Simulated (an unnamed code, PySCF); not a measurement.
Band gap of rock-salt MgS at several levels of theory

No measured gap is given here.

```csv
level (code),value (eV),cell (Å³/atom)
LDA (unnamed code),2.56 (indirect),17.61
BLYP (unnamed code),2.84 (indirect),17.61
PBE (unnamed code),2.79 (indirect),17.61
PBE-D3(BJ) (unnamed code),2.85,17.12
r²SCAN+rVV10 (unnamed code),3.45,17.47
B3LYP (VWN-RPA form) (unnamed code),4.22 (indirect),17.61
HSE06 (unnamed code),3.80 (indirect),17.61
Hartree–Fock (PySCF),10.47 ± 0.1,17.61
G0W0@HSE06+SOC (unnamed code),4.83,17.61
G0W0@PBE (PySCF),4.47 ± 0.08,17.61
G0W0@PBE+SOC (unnamed code),4.35,17.61
```

Computed values are for a static lattice.  A ± on a computed value is a rough bar: the spread of its extrapolation, a floor set from checks against published values, or a statistical error. PBE-D3(BJ), r²SCAN+rVV10: the gap is read on the k mesh or supercell of the run alone and can be too large. G0W0@HSE06+SOC: GW on a hybrid start was not checked against another program. G0W0@HSE06+SOC, G0W0@PBE+SOC: spin–orbit coupling enters as the shift of the gap found with a semilocal functional. Values are at the measured cell; PBE-D3(BJ) at the level's own equilibrium cell; r²SCAN+rVV10 at the level's own equilibrium cell. Cutoffs and k meshes differ between the levels. The unnamed code's density-functional and Hartree–Fock values are scalar-relativistic unless marked +SOC, with PAW data made under PBE.

The unnamed code is a quantum-chemistry and plane-wave program.
